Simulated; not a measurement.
**One shape, several levels: doublet [C5H10]+**

We compute a comparison of 6 runs (UHF/3-21G, UB3LYP/6-31G*, U-revPBE/cc-pVDZ, UPBE/cc-pVDZ, UMP2/cc-pVDZ, UCCSD/cc-pVDZ) of doublet [C5H10]+. 

Program for the calculation: unnamed code.

21 further runs of the same task are left out: 21 set aside as unsound or not needed. Runs told in other sessions of the task aren't counted.

### 1 The structure to begin with

[C5H10]+ has 15 atoms, charge +1, and is taken as a doublet. As SMILES of the parent species, `C=C(C)CC`. The coordinates come from a PBE0-D4/def2-TZVP relaxation. This is one conformer, not always the lowest. That shape belongs to the parent species and isn't relaxed for this state.

Bond lengths: C1–C2 1.329 Å, C2–C3 1.497 Å, C2–C4 1.502 Å, C4–C5 1.525 Å, C1–H6 1.085 Å, C1–H7 1.085 Å, C3–H8 1.091 Å, C3–H9 1.094 Å, C3–H10 1.095 Å, C4–H11 1.093 Å, C4–H12 1.098 Å, C5–H13 1.093 Å, C5–H14 1.092 Å, C5–H15 1.092 Å. Some angles: C1–C2–C3 121.8°, C1–C2–C4 121.5°, C3–C2–C4 116.7°, C2–C4–C5 113.7°, C2–C1–H6 121.4°, C2–C1–H7 121.6°, C2–C3–H8 111.5°, C2–C3–H9 111.4°, C2–C3–H10 110.7°, C2–C4–H11 109.0°.

### 2 A single-point energy at UHF/3-21G (run 1)

Contents of job.yaml:

```yaml
crystal:
  periodic: [false, false, false]
  atoms:
    - {symbol: C, position_ang: [-0.790900, 0.392620, 1.717360]}
    - {symbol: C, position_ang: [-0.538220, 0.024840, 0.465090]}
    - {symbol: C, position_ang: [-1.438320, 0.409310, -0.666970]}
    - {symbol: C, position_ang: [0.666100, -0.802210, 0.117660]}
    - {symbol: C, position_ang: [1.657750, -0.088760, -0.795580]}
    - {symbol: H, position_ang: [-0.135290, 0.106820, 2.533010]}
    - {symbol: H, position_ang: [-1.661170, 0.989040, 1.969480]}
    - {symbol: H, position_ang: [-2.313060, 0.956470, -0.313870]}
    - {symbol: H, position_ang: [-0.917070, 1.038020, -1.395120]}
    - {symbol: H, position_ang: [-1.781430, -0.478710, -1.208720]}
    - {symbol: H, position_ang: [1.170050, -1.103310, 1.039900]}
    - {symbol: H, position_ang: [0.332180, -1.725050, -0.373810]}
    - {symbol: H, position_ang: [2.007240, 0.840290, -0.338620]}
    - {symbol: H, position_ang: [2.528720, -0.719110, -0.987990]}
    - {symbol: H, position_ang: [1.213420, 0.159730, -1.761810]}
basis:
  gaussian:
    orbitals: 3-21G.json
total_charge: 1
magnetization:
  spin_polarized: true
  initial_magnetization: 1
hamiltonian:
  xc: hf
accuracy: high
output: {orbitals: {seedname: orbitals}}
```

The basis set 3-21G is read from a file made from the Basis Set Exchange's data (not shown).

Run with:

```
dft run job.yaml --threads 1 --pin off --max-ram 3480MiB --events-out events.jsonl --progress --plain --runs-dir runs
```

What it wrote:

```text
Warning: RAYON_NUM_THREADS=1 ignored (pool sized by the plan → 1); use --threads N
Functional definition: HF
  name "HF"
  exchange = exact_x
  correlation = 0
1639 factors; integrals over basis functions are off by at most 8.4e-9 eV
mean field evaluation 1: about -5269.2402 eV, gradient 2.3e1 eV
mean field evaluation 2: about -5269.7094 eV, gradient 2.3e1 eV
mean field evaluation 4: about -5272.6748 eV, gradient 2.3e0 eV
mean field evaluation 8: about -5272.7536 eV, gradient 1.4e-1 eV
mean field evaluation 16: about -5272.7542 eV, gradient 1.7e-7 eV
mean field -5272.75417312 eV, -193.7701418611 hartree, gradient 2.2e-8 eV, S^2 0.754757; 0 other end points of the search recorded, 0 dependent functions left out
reference -5272.75417312 eV, -193.7701418611 hartree; 20, 19 occupied and 45, 46 virtual orbitals, 1639 factors
Total energy: -5272.75417312 eV, -193.7701418611 hartree
```

Run time: 1.4 s. Hardware: 1 thread of Arm Neoverse V2, shared host; peak memory 0.2 GiB.

### 3 A single-point energy at UB3LYP/6-31G(d) (Cartesian functions) (run 2)

Contents of in.yaml:

```yaml
crystal:
  periodic: [false, false, false]
  atoms:
    - symbol: C
      position_ang: [-0.790900, 0.392620, 1.717360]
    - symbol: C
      position_ang: [-0.538220, 0.024840, 0.465090]
    - symbol: C
      position_ang: [-1.438320, 0.409310, -0.666970]
    - symbol: C
      position_ang: [0.666100, -0.802210, 0.117660]
    - symbol: C
      position_ang: [1.657750, -0.088760, -0.795580]
    - symbol: H
      position_ang: [-0.135290, 0.106820, 2.533010]
    - symbol: H
      position_ang: [-1.661170, 0.989040, 1.969480]
    - symbol: H
      position_ang: [-2.313060, 0.956470, -0.313870]
    - symbol: H
      position_ang: [-0.917070, 1.038020, -1.395120]
    - symbol: H
      position_ang: [-1.781430, -0.478710, -1.208720]
    - symbol: H
      position_ang: [1.170050, -1.103310, 1.039900]
    - symbol: H
      position_ang: [0.332180, -1.725050, -0.373810]
    - symbol: H
      position_ang: [2.007240, 0.840290, -0.338620]
    - symbol: H
      position_ang: [2.528720, -0.719110, -0.987990]
    - symbol: H
      position_ang: [1.213420, 0.159730, -1.761810]
basis:
  gaussian: {orbitals: "6-31G*"}
total_charge: 1
magnetization: {spin_polarized: true, initial_magnetization: 1}
hamiltonian: {xc: {name: B3LYP}}
accuracy: high
output: {orbitals: {seedname: orbitals}}
```

Run with:

```
dft run in.yaml --threads 1 --pin off --max-ram 3480MiB --events-out events.jsonl --progress --plain --runs-dir runs
```

What it wrote:

```text
Warning: RAYON_NUM_THREADS=1 ignored (pool sized by the plan → 1); use --threads N
Functional definition: B3LYP
  name "B3LYP"
  parameter a0 = 0.2
  parameter ax = 0.72
  parameter ac = 0.81
  exchange = (1 - a0 - ax)*slater_x + ax*b88_x + a0*exact_x
  correlation = (1 - ac)*vwn_rpa_c + ac*lyp_c
2360 factors; integrals over basis functions are off by at most 2.9e-9 eV
mean field evaluation 1: about -5326.5411 eV, gradient 5.0e1 eV
mean field evaluation 2: about -5317.2163 eV, gradient 6.3e1 eV
mean field evaluation 4: about -5338.8705 eV, gradient 2.0e0 eV
mean field evaluation 8: about -5339.1189 eV, gradient 3.8e-1 eV
mean field evaluation 16: about -5339.1200 eV, gradient 9.3e-4 eV
mean field -5339.12004203 eV, -196.2090425591 hartree, gradient 8.6e-8 eV, S^2 0.751890; 0 other end points of the search recorded, 0 dependent functions left out
reference -5339.12007811 eV, -196.2090438848 hartree; 20, 19 occupied and 75, 76 virtual orbitals, 2360 factors
Total energy: -5339.12007811 eV, -196.2090438848 hartree
```

Wall time 18 s (1 thread of Arm Neoverse V2, shared host); peak memory 0.5 GiB.

Runs 3 to 5 aren't shown in full; the table further down has their settings and results.

### 4 A single-point energy at UCCSD/cc-pVDZ (run 6)

Contents of molecule.yaml:

```yaml
crystal:
  periodic: [false, false, false]
  atoms:
    - symbol: C
      position_ang: [-0.790900, 0.392620, 1.717360]
    - symbol: C
      position_ang: [-0.538220, 0.024840, 0.465090]
    - symbol: C
      position_ang: [-1.438320, 0.409310, -0.666970]
    - symbol: C
      position_ang: [0.666100, -0.802210, 0.117660]
    - symbol: C
      position_ang: [1.657750, -0.088760, -0.795580]
    - symbol: H
      position_ang: [-0.135290, 0.106820, 2.533010]
    - symbol: H
      position_ang: [-1.661170, 0.989040, 1.969480]
    - symbol: H
      position_ang: [-2.313060, 0.956470, -0.313870]
    - symbol: H
      position_ang: [-0.917070, 1.038020, -1.395120]
    - symbol: H
      position_ang: [-1.781430, -0.478710, -1.208720]
    - symbol: H
      position_ang: [1.170050, -1.103310, 1.039900]
    - symbol: H
      position_ang: [0.332180, -1.725050, -0.373810]
    - symbol: H
      position_ang: [2.007240, 0.840290, -0.338620]
    - symbol: H
      position_ang: [2.528720, -0.719110, -0.987990]
    - symbol: H
      position_ang: [1.213420, 0.159730, -1.761810]
basis:
  gaussian:
    orbitals: cc-pVDZ
total_charge: 1
magnetization:
  spin_polarized: true
  initial_magnetization: 1
correlation:
  method: ccsd
  frozen_orbitals: {C: 1, H: 0}
accuracy: high
scf:
  omitted_lower_state_checks: [cluster_reference, increment]
```

Run with:

```
dft run molecule.yaml --threads 1 --pin off --max-ram 3480MiB --events-out events.jsonl --progress --plain --runs-dir runs
```

What it wrote:

```text
Warning: RAYON_NUM_THREADS=1 ignored (pool sized by the plan → 1); use --threads N
[... 12 lines left out ...]
5 core orbitals not correlated: weight in the atoms' cores, before any rotation towards them, 1.000 or more for the frozen orbitals, at most 0.000 for the correlated occupied ones
[... 32 lines left out ...]
Total energy: -5322.43814682 eV, -195.5959942175 hartree
Checks for a lower state left out: cluster_reference, increment
```

It took 3.8 min on 1 thread of Arm Neoverse V2, shared host; peak memory 2.6 GiB.

### 5 The series

| run | level | Cartesian functions | frozen core orbitals | energy (Eh) | HOMO energy (eV) | LUMO energy (eV) | ⟨S²⟩ | wall time |
| --- | --- | --- | --- | --- | --- | --- | --- | --- |
| 1 | UHF/3-21G | no | – | -193.770142 | -17.85 | -6.68 | 0.755 | 1.4 s |
| 2 | UB3LYP/6-31G* (Cartesian functions) | yes | – | -196.209044 | -14.37 | -11.40 | 0.752 | 18 s |
| 3 | U-revPBE/cc-pVDZ | no | – | -196.148108 | -13.15 | -12.05 | 0.752 | 18 s |
| 4 | UPBE/cc-pVDZ | no | – | -195.920973 | -13.16 | -12.14 | 0.752 | 18 s |
| 5 | UMP2/cc-pVDZ | no | 5 | -195.522927 | – | – | 0.755 | 9.3 s |
| 6 | UCCSD/cc-pVDZ | no | 5 | -195.595994 | – | – | 0.755 | 3.8 min |

### 6 What came out

| quantity | value |
| --- | --- |
| run 6: total energy | -195.59599 Eh |
| run 6: correlation energy (5 core orbitals frozen) | -725.0 mEh |
| run 6: ⟨S²⟩ of the reference determinant | 0.755 |
| run 6: T1 diagnostic | 0.015 |

In words: Totals of different functionals can't be ranked against each other. All runs together took 4.9 min, the longest 3.8 min.
